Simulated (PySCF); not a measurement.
The aim was a calculation of CHO (SMILES [CH-]=O), charge -1, singlet, at the geometry of the source list (in this run its highest filled SCF level lies above zero, so its values depend strongly on the basis, on diffuse functions most of all) with CASSCF(2,3)/STO-3G in PySCF.

PySCF was given this input:
```python
from pyscf import gto, scf, mcscf
import numpy

mol = gto.M(
    atom='''
O     0.00000000    0.31146300    1.00926000
C     0.00000000    0.31146300   -0.21085500
H     0.00000000   -0.62292700   -0.79840500
''',
    basis='sto-3g',
    charge=-1,
    verbose=3,
)

mf = scf.RHF(mol)
mf.kernel()
mc = mcscf.CASSCF(mf, 3, 2)
mc.fix_spin_(ss=0.0)
mc.max_cycle_macro = 1
mc.kernel()
occ = numpy.linalg.eigvalsh(mc.fcisolver.make_rdm1(mc.ci, mc.ncas, mc.nelecas))[::-1]
ss = mc.fcisolver.spin_square(mc.ci, mc.ncas, mc.nelecas)[0]
print('natural occupations', occ.round(4), ' <S^2>', round(ss, 4))
```

Output, abridged:

```
converged SCF energy = -111.498352941111
CASSCF energy = -111.507328632701
CASCI E = -111.507328632701  E(CI) = -0.145717177865535  S^2 = 0.0000000
natural occupations [1.9551 0.0398 0.0051]  <S^2> 0.0
```

Q: Diagnose this run.

A: max_cycle_macro is too small. The CASSCF stops unconverged after one macro iteration, at -111.50733 Eh. The lines shown don't flag this: `converged SCF energy` refers only to the RHF step, so check `mc.converged`. Mend: leave the default.
```diff
 mc.fix_spin_(ss=0.0)
-mc.max_cycle_macro = 1
 mc.kernel()
```
The mended run converges to -111.50912 Eh.
